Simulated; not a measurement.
Calculated with an electronic-structure code (gas phase, PBE0-D4/def2-TZVP geometries, no zero-point term in ΔE). CBS: MP2 limit from def2 TZ/QZ plus the TZ coupled-cluster correction, frozen cores. This one scheme is used for every species. DFT in def2-TZVPP. B3LYP here is the variant with VWN-RPA as its local correlation; programs differ in this. HSE06 is defined as in plane-wave codes. Triplets are unrestricted, without spin–orbit coupling. Each species was taken in one conformer, which may not be the lowest.

Reaction (formal loss of a carbene): `CCP(C)C` → `CP(C)C` + `[CH2]` (triplet)

`CCP(C)C`:

Z-matrix (Å, degrees):
```
C
C 1 1.521
H 1 1.093 2 111.1
H 1 1.093 2 111.2 3 -120.2
H 1 1.093 2 111.5 3 120.0
P 2 1.847 1 112.9 3 -56.1
H 2 1.097 1 110.8 3 -179.5
H 2 1.095 1 109.9 3 62.6
C 6 1.840 2 100.0 1 -73.7
C 6 1.839 2 99.1 1 -174.8
H 9 1.095 6 112.3 2 -49.1
H 9 1.092 6 109.2 2 -169.9
H 9 1.092 6 110.0 2 72.4
H 10 1.092 6 109.5 2 -70.3
H 10 1.094 6 112.3 2 50.9
H 10 1.092 6 109.5 2 171.9
```

`CP(C)C`:

Z-matrix (Å, degrees):
```
C
P 1 1.839
H 1 1.092 2 109.5
H 1 1.092 2 109.5 3 -117.8
H 1 1.094 2 112.3 3 121.1
C 2 1.839 1 99.4 3 -171.9
C 2 1.839 1 99.4 3 -70.7
H 6 1.092 2 109.5 1 -70.7
H 6 1.094 2 112.3 1 50.4
H 6 1.092 2 109.5 1 171.5
H 7 1.092 2 109.5 1 70.3
H 7 1.094 2 112.3 1 -50.8
H 7 1.092 2 109.5 1 -171.9
```

`[CH2]` (triplet):

```xyz
3

C     0.268    0.006   -0.064
H    -0.362    0.303   -0.888
H     0.094   -0.309    0.953
```

Problem. Is it downhill or uphill in electronic energy at CCSD(T)/CBS, and by how much? (Estimate.)

Solution. The program gave: Uphill: ΔE = +103.2 kcal/mol.

Problem. What do these levels give: BLYP-D4, HSE06-D4, BHLYP-D4, PBE, revPBE, B3LYP, BHLYP, MP2/def2-SVP, CCSD(T)/def2-SVP, HF/def2-TZVPP, MP2/def2-TZVPP, SCS-MP2/def2-QZVPP? (An estimate is asked.)

Solution. The program gave: BLYP-D4 101.0, HSE06-D4 102.4, BHLYP-D4 98.3, PBE 102.4, revPBE 96.1, B3LYP 98.1, BHLYP 96.2, MP2/def2-SVP 101.8, CCSD(T)/def2-SVP 99.6, HF/def2-TZVPP 67.1, MP2/def2-TZVPP 103.7, SCS-MP2/def2-QZVPP 105.5 kcal/mol.

Largest T1 diagnostic among the species: 0.011.

The D4 term adds +2.9 kcal/mol with B3LYP and +1.6 kcal/mol with PBE0; it sums over pairs of atoms, weighted by their polarisabilities, and B3LYP, whose exchange is more repulsive, gets the larger term. Leaving LDA and LC-ωPBE aside and taking each functional with its dispersion term where it has one, the values, not all of them listed here, spread over 9.0 kcal/mol, from r2SCAN0-D4 to ωB97X-V. LDA lies +18.0 kcal/mol from PBE without D4.

Wall times of runs on species here (3 to 16 atoms): BLYP-D4/def2-TZVPP single point (3 runs), 0.45 to 2.7 s each on 2 to 4 threads; PBE0-D4/def2-TZVPP single point (3 runs), 0.5 to 3.9 s each on 2 to 4 threads; CCSD(T)/def2-SVP single point (3 runs), 0.46 to 10 s each on 2 to 4 threads; wB97X-V/def2-TZVPP single point (3 runs), 0.96 to 9.5 s each on 2 to 4 threads; MP2/def2-QZVPP single point (2 runs), 24 to 38 s each on 4 threads; PBE0-D4/def2-TZVP vibrational analysis (3 runs), 1.9 s to 4.2 min each on 2 to 4 threads. They ran on various AMD EPYC and Arm Neoverse processors. The hosts were shared, and the program was a development build.
